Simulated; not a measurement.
Input file:

```yaml
crystal:
  periodic: [false, false, false]
  atoms:
    - {symbol: Fe, position_ang: [0.000000, 0.000000, 0.000000]}
    - {symbol: N, position_ang: [0.000000, 0.000000, 1.727600]}
basis:
  gaussian: {orbitals: def2-SVP}
total_charge: 1
magnetization: {spin_polarized: true, initial_magnetization: 4}
correlation: {method: bccd_t, electrons: outside_noble_gas}
scf: {lower_state_search: off}
```

```sh
$ dft run in.yaml --threads 1 --pin off --events-out ev --progress --plain --max-ram 2393MiB
```

Log:

```
these checks for a lower state are left out or cut short: stability, starts, cluster_reference, orbital_swaps, neighbouring_geometries, increment
475 factors; integrals over basis functions are off by at most 6.4e-4 eV
mean field evaluation 1: about -35801.5616 eV, gradient 5.6e1 eV
mean field evaluation 2: about -35801.7029 eV, gradient 5.6e1 eV
mean field evaluation 4: about -35812.5035 eV, gradient 9.0e0 eV
mean field evaluation 8: about -35815.0660 eV, gradient 6.6e0 eV
mean field evaluation 16: about -35817.5683 eV, gradient 3.5e-2 eV
mean field -35817.56844796 eV, -1316.2713624427 hartree, gradient 3.0e-6 eV, S^2 7.117609; 0 other end points of the search recorded, 0 dependent functions left out
10 core orbitals not correlated: weight in the atoms' cores, before any rotation towards them, 0.999 or more for the frozen orbitals, at most 0.001 for the correlated occupied ones
reference -35817.56844796 eV, -1316.2713624427 hartree; 8, 4 occupied and 27, 31 virtual orbitals, 475 factors
second order -5.65729283 eV of doubles, -0.00000000 eV of singles
cycle   1  -6.09941296 eV  change   -4.4e-1 eV  update   1.1e-1
cycle   2  -6.48906211 eV  change   -3.9e-1 eV  update   5.9e-2
cycle   3  -6.81497645 eV  change   -3.3e-1 eV  update   5.7e-2
cycle   4  -6.89661367 eV  change   -8.2e-2 eV  update   4.3e-2
cycle   5  -7.09957369 eV  change   -2.0e-1 eV  update   3.5e-2
...
cycle  24  -6.91290620 eV  change   -2.7e-5 eV  update   3.6e-5
cycle  25  -6.91299427 eV  change   -8.8e-5 eV  update   3.2e-5
cycle  26  -6.91310627 eV  change   -1.1e-4 eV  update   2.5e-5
cycle  27  -6.91318528 eV  change   -7.9e-5 eV  update   1.6e-5
cycle  28  -6.91321339 eV  change   -2.8e-5 eV  update   1.1e-5
cycle  29  -6.91323370 eV  change   -2.0e-5 eV  update   8.1e-6
cycle  30  -6.91324595 eV  change   -1.2e-5 eV  update   6.3e-6
cycle  31  -6.91326021 eV  change   -1.4e-5 eV  update   4.4e-6
cycle  32  -6.91326308 eV  change   -2.9e-6 eV  update   3.0e-6
cycle  33  -6.91326412 eV  change   -1.0e-6 eV  update   1.9e-6
perturbative correction -0.76641863 eV, -0.0281653651 hartree
Total energy: -35825.24813071 eV, -1316.5535855783 hartree
Checks for a lower state left out: stability, starts, cluster_reference, orbital_swaps, neighbouring_geometries, increment
```

The singles that turn the determinant into the Brueckner one have T1 = 0.143.

Ran on 1 thread of Arm Neoverse V1, shared host: 1.9 s wall, 0.13 GiB peak host memory.
